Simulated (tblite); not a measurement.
**CH6AlO− ([Al(OMe)H3]-) at GFN1-xTB**

Aim: the energy difference between two shapes of CH6AlO− ([Al(OMe)H3]-) at GFN1-xTB, from 2 runs. Input form: a Python script.

Program for the calculation: tblite 0.8.0.

6 further runs of the same task are left out: 6 set aside as unsound or not needed.

## (1) The structure to begin with

CH6AlO−: 9 atoms, total charge -1, spin state singlet. As SMILES, `[H][Al-]([H])([H])[O]C`. Geometry: optimised at GFN1-xTB.

Bond lengths: Al1–O2 1.813 Å, O2–C3 1.391 Å, C3–H4 1.109 Å, C3–H5 1.109 Å, C3–H6 1.109 Å, Al1–H7 1.591 Å, Al1–H8 1.591 Å, Al1–H9 1.591 Å. Some angles: Al1–O2–C3 179.7°, O2–Al1–H7 105.8°, O2–Al1–H8 105.9°, O2–Al1–H9 105.9°, O2–C3–H4 112.5°, O2–C3–H5 112.5°, O2–C3–H6 112.4°, H7–Al1–H8 112.8°, H7–Al1–H9 112.8°, H8–Al1–H9 112.8°.

## (2) The harmonic vibrations at GFN1-xTB

Contents of geom.xyz:

```xyz
9

Al    -0.403256     0.637057    -1.436000
O      0.052005    -0.073656     0.168544
C      0.393902    -0.621479     1.401005
H      0.011736    -1.654810     1.525946
H     -0.008865    -0.035122     2.251545
H      1.491269    -0.674653     1.550851
H      0.968410     0.903050    -2.197478
H     -1.197684     1.976460    -1.108500
H     -1.307518    -0.456837    -2.155923
```

Contents of run.py:

```python
# GFN1-xTB harmonic vibrations
import json
import numpy as np
from tblite.interface import Calculator
from tblite.interface import symbols_to_numbers
from ase.data import atomic_masses

symbols = list(map(str, np.loadtxt("geom.xyz", skiprows=2, usecols=0, dtype=str, ndmin=1)))
numbers = np.array(symbols_to_numbers(symbols))
positions = np.loadtxt("geom.xyz", skiprows=2, usecols=(1, 2, 3), ndmin=2) / 0.52917721

calculator = Calculator("GFN1-xTB", numbers, positions, charge=-1, uhf=0)
calculator.set("verbosity", 0)
calculator.set("accuracy", 0.01)
sp = calculator.singlepoint()
h = 0.005  # bohr
n = positions.size
H, D = np.zeros((n, n)), np.zeros((n, 3))
for a in range(n):
    g, d = [], []
    for sign in (1, -1):
        x = positions.ravel().copy()
        x[a] += sign * h
        calculator.update(x.reshape(-1, 3))
        y = calculator.singlepoint()
        g.append(y.get('gradient').ravel())
        d.append(y.get('dipole'))
    H[a], D[a] = (g[0] - g[1]) / (2 * h), (d[0] - d[1]) / (2 * h)
mass = np.repeat(atomic_masses[numbers], 3)
H = (H + H.T) / 2 / np.sqrt(np.outer(mass, mass))
# project out translations and rotations
com = positions - atomic_masses[numbers] @ positions / atomic_masses[numbers].sum()
T = [np.tile(v, len(numbers)) for v in np.eye(3)] + [np.cross(com, v).ravel() for v in np.eye(3)]
U, sv, _ = np.linalg.svd((np.array(T) * np.sqrt(mass)).T)
Q = U[:, (sv > 1e-3 * sv.max()).sum():]
w, V = np.linalg.eigh(Q.T @ H @ Q)
freq = np.sign(w) * np.sqrt(np.abs(w)) * 5140.487
inten = (((Q @ V).T / np.sqrt(mass)) @ D) ** 2
inten = inten.sum(axis=1) * 974.88
print(f"E = {sp.get('energy'):.8f} Eh, max gradient {np.abs(sp.get('gradient')).max():.2e} Eh/bohr")
print("mode   frequency/cm^-1   IR/(km/mol)")
for i, (v, s) in enumerate(zip(freq, inten), 1):
    print(f"{i:4d} {v:14.2f} {s:14.3f}")
zpe = freq[freq > 0].sum() / 2 / 219474.63
print(f"imaginary modes: {(freq < -10).sum()}, zero-point energy {zpe:.6f} Eh = {zpe * 2625.4996:.4f} kJ/mol")
out = {k: np.asarray(sp.get(k)).tolist() for k in ("energy", "gradient", "charges", "dipole", "orbital-energies", "orbital-occupations")}
out.update(symbols=symbols, positions=(positions * 0.529177210903).tolist(), frequencies=freq.tolist(), intensities=inten.tolist(), zpe=zpe)
json.dump(out, open("results.json", "w"))
```

Run with:

```sh
python run.py
```

Output:

```text
E = -11.61824731 Eh, max gradient 2.33e-05 Eh/bohr
mode   frequency/cm^-1   IR/(km/mol)
   1          67.23          8.678
   2          67.88          8.694
   3          97.97          0.000
   4         437.21        113.564
   5         557.79        158.620
   6         557.84        159.178
   7         756.54        871.937
   8         764.33        740.541
   9         764.42        740.142
  10        1179.29        214.107
  11        1213.31          0.266
  12        1213.41          0.259
  13        1493.36        811.103
  14        1493.63        811.006
  15        1497.75         22.011
  16        1528.01          0.001
  17        1528.01          0.001
  18        1577.80         52.583
  19        2842.63        123.159
  20        2842.69        123.026
  21        2866.47        165.415
imaginary modes: 0, zero-point energy 0.057746 Eh = 151.6123 kJ/mol
```

Wall time 0.37 s (1 thread of Intel Xeon at 2.70GHz, shared host).

## (3) The distorted shape: energy and gradient at GFN1-xTB

Contents of molecule.xyz:

```xyz
9

Al    -0.582823     0.554812    -1.221444
O     -0.157303    -0.111388     0.279516
C      0.179487    -0.650058     1.489776
H     -0.207613    -1.676608     1.596146
H     -0.230853    -0.054448     2.322596
H      1.272847    -0.693348     1.621436
H      0.989760     0.885780    -2.164290
H     -1.396733     1.926792    -0.942114
H     -1.507673    -0.526868    -1.997824
```

Contents of script.py:

```python
import json
import numpy as np
from tblite.interface import Calculator
from tblite.interface import symbols_to_numbers

symbols = list(map(str, np.loadtxt("molecule.xyz", skiprows=2, usecols=0, dtype=str, ndmin=1)))
numbers = np.array(symbols_to_numbers(symbols))
positions = np.loadtxt("molecule.xyz", skiprows=2, usecols=(1, 2, 3), ndmin=2) / 0.529177210903

calc = Calculator("GFN1-xTB", numbers, positions, charge=-1, uhf=0)
calc.set("verbosity", 0)
calc.set("accuracy", 0.1)
calc.add("spin-polarization", 1.0)
sp = calc.singlepoint()

print(f"Energy: {sp.get('energy'):.8f} Eh")
eps = np.atleast_2d(sp.get("orbital-energies")) * 27.211386
occ = np.atleast_2d(sp.get("orbital-occupations"))
filled = occ.sum(axis=0) if eps.shape[0] == 1 else occ[0]
homo = np.nonzero(filled > 0.5)[0].max()
print(f"HOMO {eps[0, homo]:.4f} eV")
if homo + 1 < eps.shape[1]:
    print(f"LUMO {eps[0, homo + 1]:.4f} eV, gap {eps[0, homo + 1] - eps[0, homo]:.4f} eV")
mu = sp.get("dipole") * 2.541746
print(f"|mu|: {np.linalg.norm(mu):.4f} D, components " + " ".join(f"{c:.4f}" for c in mu))
q = sp.get("charges")
g = sp.get("gradient")
print("atom     charge      dE/dx        dE/dy        dE/dz   (Eh/bohr)")
for i, s in enumerate(symbols):
    print(f"{s:<2}{i + 1:<3} {q[i]:9.4f} {g[i, 0]:12.7f} {g[i, 1]:12.7f} {g[i, 2]:12.7f}")
print(f"gradient norm {np.linalg.norm(g):.6f} Eh/bohr")
out = {k: np.asarray(sp.get(k)).tolist() for k in ("energy", "gradient", "charges", "dipole", "orbital-energies", "orbital-occupations")}
out.update(symbols=symbols, positions=(positions * 0.529177210903).tolist())
json.dump(out, open("results.json", "w"))
```

Run with:

```sh
python script.py
```

Output:

```text
Energy: -11.60659461 Eh
HOMO -5.4206 eV
LUMO 0.6160 eV, gap 6.0366 eV
|mu|: 7.4825 D, components 1.9841 -2.9218 6.5965
atom     charge      dE/dx        dE/dy        dE/dz   (Eh/bohr)
Al1      0.1463   -0.0053342   -0.0157542    0.0379419
O 2     -0.5305   -0.0003929    0.0009839   -0.0021200
C 3      0.2034   -0.0035296    0.0043603   -0.0110165
H 4     -0.0337   -0.0001355    0.0040198   -0.0039271
H 5     -0.0338   -0.0003563    0.0005466   -0.0054303
H 6     -0.0322   -0.0035076    0.0018601   -0.0041364
H 7     -0.2764    0.0217337    0.0040952   -0.0121248
H 8     -0.2213   -0.0041071    0.0023389    0.0014334
H 9     -0.2219   -0.0043704   -0.0024506   -0.0006200
gradient norm 0.051528 Eh/bohr
```

It took 0.17 s on 1 thread of Intel Xeon at 2.70GHz, shared host.

## (4) Summary of results

At GFN1-xTB:

| quantity | value |
| --- | --- |
| first shape: total energy | -11.61825 Eh |
| first shape: HOMO energy | -5.53 eV |
| first shape: LUMO energy | 0.70 eV |
| first shape: HOMO–LUMO gap | 6.23 eV |
| first shape: largest force on an atom | 0.002 eV/Å |
| first shape: lowest harmonic wavenumber | 67 cm⁻¹ |
| first shape: highest harmonic wavenumber | 2866 cm⁻¹ |
| first shape: zero-point energy | 151.6 kJ/mol |
| distorted shape: total energy | -11.60659 Eh |
| distorted shape: HOMO energy | -5.42 eV |
| distorted shape: LUMO energy | 0.62 eV |
| distorted shape: HOMO–LUMO gap | 6.04 eV |
| distorted shape: largest force on an atom | 2.130 eV/Å |
| energy change with the atoms displaced | 0.317 eV |

In words: With the atoms displaced the energy rises by 0.32 eV (30.6 kJ/mol). All 21 modes (first shape) are real, so the shape is a minimum at this level. Mulliken charges (first shape) run from -0.55 on O2 to +0.20 on C3.
